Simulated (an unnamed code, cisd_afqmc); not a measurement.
System: C$_{3}$H$_{3}$, charge 0, doublet. C3H3 (SMILES [CH]1C=C1, doublet).
B3LYP-D3(BJ)/def2-TZVP minimum from the unnamed code:
```xyz
6

C      0.0018     0.0071     0.8842
C      0.0467    -0.6576    -0.4096
C      0.0561     0.6501    -0.4202
H     -0.7909     0.0189     1.6308
H      0.0705    -1.5781    -0.9660
H      0.0930     1.5610    -0.9914
```
Charge 0, spin multiplicity 2.

Atomisation energy term by term, kcal/mol (programs: unnamed code, cisd_afqmc). Open shells are spin-unrestricted; no spin-orbit coupling. Cores are frozen in correlated methods. Rows without X2C or -DK are non-relativistic. The Monte Carlo rows (phaseless AFQMC, CISD trial, step 0.005/hartree) carry one-sigma bars that omit the constraint's bias. Outlying blocks are dropped, and bars are widened where a walk drifts. Over all cases where full CI ran beside it in this data, AFQMC minus full CI had a median of +0.1 mEh and passed +0.4 mEh in a tenth of the cases. CBS(X,Y): correlation extrapolated as X^-3, Hartree-Fock from the larger set (Q,5: extrapolated as (X+1)exp(-9√X)). A bracket is a step between two methods taken in the basis named. 'core' is core correlation in cc-pwCVTZ, 'X2C' scalar relativity in cc-pVTZ-DK, both at CCSD(T). Where a partner has so few electrons that a lower coupled-cluster level is exact, that level stands in.

```json
[
 {"term": "Hartree-Fock", "basis": "CBS(cc-pVQZ,cc-pV5Z)", "kcal/mol": "416.12"},
 {"term": "CCSD correlation", "basis": "CBS(cc-pVQZ,cc-pV5Z)", "kcal/mol": "143.61"},
 {"term": "(T)", "basis": "CBS(cc-pVQZ,cc-pV5Z)", "kcal/mol": "11.75"},
 {"term": "CCSDT(Q) - CCSD(T)", "basis": "cc-pVDZ", "kcal/mol": "0.50"},
 {"term": "core correlation", "basis": "cc-pwCVTZ", "kcal/mol": "3.29"},
 {"term": "scalar relativity", "basis": "X2C, cc-pVTZ-DK", "kcal/mol": "-0.50"},
 {"term": "minus zero-point energy", "basis": "B3LYP-D3(BJ)/def2-TZVP, harmonic", "kcal/mol": "-26.58"},
 {"term": "sum: D0", "basis": "", "kcal/mol": "548.2"}
]
```

The step beyond CCSD(T) by other levels: AFQMC/CISD in cc-pVDZ 0.58 ± 0.30 kcal/mol.
